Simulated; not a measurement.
vinyl chloride (C₂H₃Cl), singlet, at a GFN2-xTB geometry. Base run: PBE/cc-pVDZ.

Geometry (Å):
```xyz
6

C     -0.0017     0.7540    -0.0009
C      1.2884     1.0215    -0.0135
Cl    -0.6245    -0.8499     0.0069
H     -0.7730     1.5086     0.0055
H      2.0349     0.2469    -0.0196
H      1.6340     2.0400    -0.0180
```
Charge 0, spin multiplicity 1.
All else is at the program's defaults.
Base energy -537.89691 Eh.

The base run was repeated with changes; each row names its change, and settings that it needs were set with it.

```
change                                                            ΔE vs base (eV)  <S^2>
----------------------------------------------------------------  ---------------  -----
base                                                                         0.00  0.000
charge = -1; multiplicity = 2                                                2.48  0.752
charge = 0; multiplicity = 3; reference = restricted open-shell               [?]  2.000
reference = unrestricted                                                     0.00  0.000
charge = 2; multiplicity = 1                                                28.02  0.000
charge = 1; multiplicity = 4                                                  [?]    [?]
charge = 1; multiplicity = 2                                                 9.80  0.752
charge = -1; multiplicity = 2; reference = restricted open-shell             2.50  0.750
charge = 0; multiplicity = 5                                                11.92  6.005
charge = 0; multiplicity = 3                                                  [?]    [?]
```

**Question.** Complete the blanks.

**Answer.** 
- charge = 0; multiplicity = 3; reference = restricted open-shell, ΔE vs base (eV): 4.41
- charge = 1; multiplicity = 4, ΔE vs base (eV): 15.90
- charge = 1; multiplicity = 4, <S^2>: 3.756
- charge = 0; multiplicity = 3, ΔE vs base (eV): 4.35
- charge = 0; multiplicity = 3, <S^2>: 2.005

All states are at the same geometry, so the differences are vertical. Another spin state of an ion may lie lower. Anions depend strongly on diffuse functions, and one that lies above the neutral species isn't bound at this level. A row whose <S^2> is well above S(S+1) is a mixture of spin states.
